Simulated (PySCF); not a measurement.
Protons, H atoms and electrons added to or taken from c1ccsc1. Gas-phase values, no solvent. One relaxed conformer stands for each flexible species; it need not be the lowest. Strings in code marks are SMILES.

Level of theory: TPSSh-D3(BJ)/def2-TZVP // B3LYP-D3(BJ)/def2-TZVP in PySCF 2.14.0. Excitations are Tamm–Dancoff values on a coarser integration grid. The basis has no diffuse functions, so Rydberg states are missing or too high.

```csv
species,hole reorganisation energy (four-point) (eV),S1 oscillator strength,T1 excitation (TDA) (eV)
neutral parent (`c1ccsc1`),?,0.067,3.82
proton added at C1 (`C1=CS[CH+]C1` (not the most basic site)),0.478,0.065,?
proton added at C3 (`C1=CSC[CH+]1`),0.263,0.186,2.65
proton added at S4 (`c1cc[sH+]c1` (not the most basic site)),0.466,0.034,?
H atom removed from C1 (`[c]1cscc1`),–,–,–
H atom removed from C3 (`[c]1cccs1`),–,–,–
```

Q: Some entries are withheld; supply them.

A: 
- neutral parent (`c1ccsc1`), hole reorganisation energy (four-point) (eV): 0.377
- proton added at C1 (`C1=CS[CH+]C1` (not the most basic site)), T1 excitation (TDA) (eV): 2.52
- proton added at S4 (`c1cc[sH+]c1` (not the most basic site)), T1 excitation (TDA) (eV): 3.04
